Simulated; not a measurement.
Nudged elastic band run: C2H5FO2

input.yaml

```yaml
crystal:
  periodic: [false, false, false]
  atoms:
    - { symbol: C, position_ang: [-0.625349, -0.843438, -0.434223] }
    - { symbol: C, position_ang: [0.156267, 0.244414, 0.271978] }
    - { symbol: O, position_ang: [1.020921, -0.30535, 1.170538] }
    - { symbol: O, position_ang: [0.869724, 1.091326, -0.566513] }
    - { symbol: F, position_ang: [-0.775291, 1.059049, 0.958819] }
    - { symbol: H, position_ang: [-1.363063, -0.392814, -1.109446] }
    - { symbol: H, position_ang: [0.0675, -1.468164, -1.009813] }
    - { symbol: H, position_ang: [-1.145879, -1.45918, 0.308608] }
    - { symbol: H, position_ang: [1.622306, 0.384092, 1.485026] }
    - { symbol: H, position_ang: [0.255965, 1.638866, -1.072074] }
basis:
  gaussian: { orbitals: def2-SVPD }
hamiltonian:
  xc: b3lyp
  dispersion: d4
neb:
  order_check: false
  images: 7
  f_tol: 0.05
  max_iterations: 50
  final_atoms:
    - { symbol: C, position_ang: [-0.60090501, -0.8517179, -0.45253246] }
    - { symbol: C, position_ang: [0.18340702, 0.21735373, 0.27952192] }
    - { symbol: O, position_ang: [1.2907534, -0.32542995, 0.85964091] }
    - { symbol: O, position_ang: [0.57708152, 1.29351566, -0.50489464] }
    - { symbol: F, position_ang: [-0.65852581, 0.74699367, 1.28680138] }
    - { symbol: H, position_ang: [0.01321047, -1.25363391, -1.2666943] }
    - { symbol: H, position_ang: [-0.8592167, -1.65667428, 0.24542929] }
    - { symbol: H, position_ang: [-1.52255875, -0.42167761, -0.86353923] }
    - { symbol: H, position_ang: [1.85789286, 0.39039048, 1.17856148] }
    - { symbol: H, position_ang: [-0.19803799, 1.80968111, -0.75939435] }
  initial_path:
    images:
      - { positions_ang: [[-0.625349, -0.843438, -0.434223], [0.156267, 0.244414, 0.271978], [1.020921, -0.30535, 1.170538], [0.869724, 1.091326, -0.566513], [-0.775291, 1.059049, 0.958819], [-1.363063, -0.392814, -1.109446], [0.0675, -1.468164, -1.009813], [-1.145879, -1.45918, 0.308608], [1.622306, 0.384092, 1.485026], [0.255965, 1.638866, -1.072074]] }
      - { positions_ang: [[-0.62580373, -0.86980437, -0.42137396], [0.15629019, 0.24263738, 0.23415145], [1.0994419, -0.2797927, 1.04283294], [0.76814092, 1.11966501, -0.64984151], [-0.70010096, 1.0185089, 0.99280485], [-1.23099528, -0.48233922, -1.20873654], [0.02940047, -1.56473716, -0.83190333], [-1.25008629, -1.3427086, 0.25607673], [1.58156524, 0.37124086, 1.49409011], [0.25524854, 1.73613091, -0.90520075]] }
      - { positions_ang: [[-0.62625847, -0.89617075, -0.40852491], [0.15631339, 0.24086075, 0.1963249], [1.17796279, -0.2542354, 0.91512789], [0.66655784, 1.14800402, -0.73317002], [-0.62491091, 0.9779688, 1.0267907], [-1.09892755, -0.57186444, -1.30802708], [-0.00869906, -1.66131031, -0.65399365], [-1.35429358, -1.22623719, 0.20354545], [1.54082448, 0.35838971, 1.50315423], [0.25453207, 1.83339581, -0.7383275]] }
      - { positions_ang: [[-0.6267132, -0.92253712, -0.39567587], [0.15633658, 0.23908413, 0.15849835], [1.25648369, -0.2286781, 0.78742283], [0.56497476, 1.17634303, -0.81649853], [-0.54972087, 0.9374287, 1.06077656], [-0.96685983, -0.66138967, -1.40731762], [-0.0467986, -1.75788347, -0.47608398], [-1.45850087, -1.10976579, 0.15101418], [1.50008372, 0.34553857, 1.51221834], [0.25381561, 1.93066072, -0.57145426]] }
      - { positions_ang: [[-0.62716794, -0.9489035, -0.38282682], [0.15635977, 0.2373075, 0.1206718], [1.33500458, -0.2031208, 0.65971778], [0.46339169, 1.20468204, -0.89982704], [-0.47453082, 0.89688859, 1.09476241], [-0.83479211, -0.75091489, -1.50660816], [-0.08489813, -1.85445662, -0.29817431], [-1.56270815, -0.99329438, 0.0984829], [1.45934296, 0.33268743, 1.52128245], [0.25309914, 2.02792562, -0.40458101]] }
      - { positions_ang: [[-0.62060221, -0.9246071, -0.40025323], [0.16312158, 0.23231906, 0.16038433], [1.32394179, -0.23369809, 0.70969856], [0.49181414, 1.22689045, -0.80109394], [-0.52052957, 0.85941486, 1.14277215], [-0.62279146, -0.87659464, -1.4466297], [-0.27847777, -1.80501104, -0.16227341], [-1.5526708, -0.85039019, -0.14202263], [1.55898044, 0.34711319, 1.43560221], [0.14031486, 1.9733645, -0.49328434]] }
      - { positions_ang: [[-0.61403647, -0.9003107, -0.41767964], [0.16988339, 0.22733062, 0.20009686], [1.31287899, -0.26427538, 0.75967934], [0.5202366, 1.24909885, -0.70236084], [-0.56652832, 0.82194113, 1.1907819], [-0.41079082, -1.0022744, -1.38665123], [-0.47205741, -1.75556545, -0.02637251], [-1.54263345, -0.707486, -0.38252816], [1.65861791, 0.36153895, 1.34992197], [0.02753058, 1.91880337, -0.58198768]] }
      - { positions_ang: [[-0.60747074, -0.8760143, -0.43510605], [0.17664521, 0.22234217, 0.23980939], [1.3018162, -0.29485266, 0.80966012], [0.54865906, 1.27130726, -0.60362774], [-0.61252706, 0.7844674, 1.23879164], [-0.19879017, -1.12795415, -1.32667277], [-0.66563706, -1.70611987, 0.10952839], [-1.5325961, -0.56458181, -0.6230337], [1.75825538, 0.37596471, 1.26424172], [-0.08525371, 1.86424224, -0.67069101]] }
      - { positions_ang: [[-0.60090501, -0.8517179, -0.45253246], [0.18340702, 0.21735373, 0.27952192], [1.2907534, -0.32542995, 0.85964091], [0.57708152, 1.29351566, -0.50489464], [-0.65852581, 0.74699367, 1.28680138], [0.01321047, -1.25363391, -1.2666943], [-0.8592167, -1.65667428, 0.24542929], [-1.52255875, -0.42167761, -0.86353923], [1.85789286, 0.39039048, 1.17856148], [-0.19803799, 1.80968111, -0.75939435]] }
```

Command:

```bash
$ dft run input.yaml --threads 2 --pin off --max-ram 3072MiB --backend cpu --events-out ev --progress --plain --runs-dir out
```

Output, in part (warnings, iteration lines, the closing report on the highest movable image, with atoms numbered from 0):

```
NEB end point (image 0): max|allowed force component| = 9.375e-3 eV/Å (the criterion of neb.relax_end_points is 1.000e-2)
NEB end point (image 8): max|allowed force component| = 6.118e-3 eV/Å (the criterion of neb.relax_end_points is 1.000e-2)
NEB iter   1: max|band force component| = 1.345e1 eV/Å  barrier→ = 1.9982 eV  barrier← = 1.9982 eV  Δτ_max = 0.1187 Å  (259 SCF iters)
NEB iter   2: max|band force component| = 1.539e0 eV/Å  barrier→ = 0.3429 eV  barrier← = 0.3428 eV  Δτ_max = 0.1137 Å  (230 SCF iters)
NEB iter   3: max|band force component| = 5.422e-1 eV/Å  barrier→ = 0.2292 eV  barrier← = 0.2292 eV  Δτ_max = 0.1322 Å  (219 SCF iters)
NEB iter   4: max|band force component| = 3.872e-1 eV/Å  barrier→ = 0.1867 eV  barrier← = 0.1867 eV  CI = image 4  Δτ_max = 0.1393 Å  (216 SCF iters)
NEB iter   5: max|band force component| = 3.281e-1 eV/Å  barrier→ = 0.1714 eV  barrier← = 0.1714 eV  CI = image 4  Δτ_max = 0.0437 Å  (223 SCF iters)
NEB iter   6: max|band force component| = 1.446e-1 eV/Å  barrier→ = 0.1683 eV  barrier← = 0.1683 eV  CI = image 4  Δτ_max = 0.0700 Å  (218 SCF iters)
NEB iter   7: max|band force component| = 8.099e-2 eV/Å  barrier→ = 0.1675 eV  barrier← = 0.1675 eV  CI = image 4  Δτ_max = 0.0877 Å  (218 SCF iters)
NEB iter   8: max|band force component| = 1.134e-1 eV/Å  barrier→ = 0.1673 eV  barrier← = 0.1673 eV  CI = image 4  Δτ_max = 0.0446 Å  (216 SCF iters)
NEB iter   9: max|band force component| = 7.957e-2 eV/Å  barrier→ = 0.1673 eV  barrier← = 0.1673 eV  CI = image 4  Δτ_max = 0.0445 Å  (218 SCF iters)
NEB iter  10: max|band force component| = 6.935e-2 eV/Å  barrier→ = 0.1671 eV  barrier← = 0.1671 eV  CI = image 4  Δτ_max = 0.0445 Å  (218 SCF iters)
NEB iter  11: max|band force component| = 4.295e-2 eV/Å  barrier→ = 0.1670 eV  barrier← = 0.1670 eV  CI = image 4  Δτ_max = 0.0000 Å  (420 SCF iters)
Total energy: -8961.10703677 eV, -329.3146095447 hartree
Atom 0 at    -0.646978    -0.949681    -0.442262 Å, force     0.001333     0.000245    -0.000551 eV/Å
Atom 1 at     0.096468     0.229985     0.168724 Å, force    -0.005795     0.010773    -0.007926 eV/Å
Atom 2 at     1.232748    -0.220713     0.809533 Å, force     0.005169    -0.002259     0.002632 eV/Å
Atom 3 at     0.344265     1.191416    -0.796046 Å, force    -0.003904    -0.006178     0.004727 eV/Å
Atom 4 at    -0.703428     0.856784     1.149405 Å, force     0.000733    -0.002199     0.002614 eV/Å
Atom 5 at    -0.813500    -0.769792    -1.509143 Å, force    -0.000198     0.000737     0.000650 eV/Å
Atom 6 at    -0.061840    -1.865586    -0.311699 Å, force     0.000463    -0.000680    -0.001184 eV/Å
Atom 7 at    -1.614739    -1.067641     0.057138 Å, force     0.001136    -0.000475     0.000922 eV/Å
Atom 8 at     1.682320     0.512738     1.250154 Å, force    -0.003293    -0.000246     0.001288 eV/Å
Atom 9 at     0.567786     2.031290    -0.372905 Å, force     0.004356     0.000283    -0.003172 eV/Å
Dipole moment:     0.158279     0.170043     0.023366 e Å
```

The forces met the threshold. A vibrational analysis at the climbing image gives one clearly imaginary mode, 213i cm⁻¹: a first-order saddle point.

Final band (atoms are numbered from 1 in the order of the input):

```csv
image,path coordinate (Å),energy (kJ/mol),dihedral H6–C1–C2–F5 (°)
0,0.00,0.0,58
1,0.48,2.7,69
2,0.97,9.0,81
3,1.46,14.1,97
4,1.94,16.1,117
5,2.50,13.5,138
6,3.06,8.5,152
7,3.62,3.8,163
8,4.17,0.0,178
```

Time of the run: 4.1 min on 2 threads of Intel(R) Xeon(R) Platinum 8488C (Sapphire Rapids), on a shared host, peak memory 0.37 GiB.
